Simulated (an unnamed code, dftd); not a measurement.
Reaction: C4H6 (SMILES C=CC=C) → C4H5 (SMILES C=[C]C=C, doublet) + H (doublet) (the C-H bond breaks)
Each species at its own B3LYP-D3(BJ)/def2-TZVP minimum (unnamed code), one conformer.

Wanted: bond dissociation energy (electronic), in kcal/mol. UHF or UKS for unpaired electrons; spin-orbit terms are left out. Correlated methods leave the cores frozen. No relativity. Double hybrids freeze cores in their MP2 part. Where a partner has so few electrons that a lower coupled-cluster level is exact, that level stands in. The restricted determinant of C4H6 (C=CC=C, singlet) is unstable towards broken spin symmetry in at least one set run. The UHF reference of C4H5 (C=[C]C=C, doublet) is spin-contaminated (<S^2> up to 0.30 over the pure value in the sets run).

```
level                            program  bond dissociation energy (kcal/mol)
------------------------  --------------  -----------------------------------
PBE-D4/def2-TZVPD        unnamed + dftd4                                101.3
B3LYP-D3(BJ)/def2-TZVPD  unnamed + dftd3                                104.6
B3LYP-D4/def2-TZVPD      unnamed + dftd4                                104.4
r2SCANh-D4/def2-TZVPD    unnamed + dftd4                                100.7
CAM-B3LYP/def2-TZVPD             unnamed                                104.6
B2PLYP-D3(BJ)/def2-TZVPD  unnamed + dftd3                                106.1
B2PLYP/def2-TZVPD                unnamed                                105.7
CCSDT(Q)/cc-pVDZ                 unnamed                                105.8
```
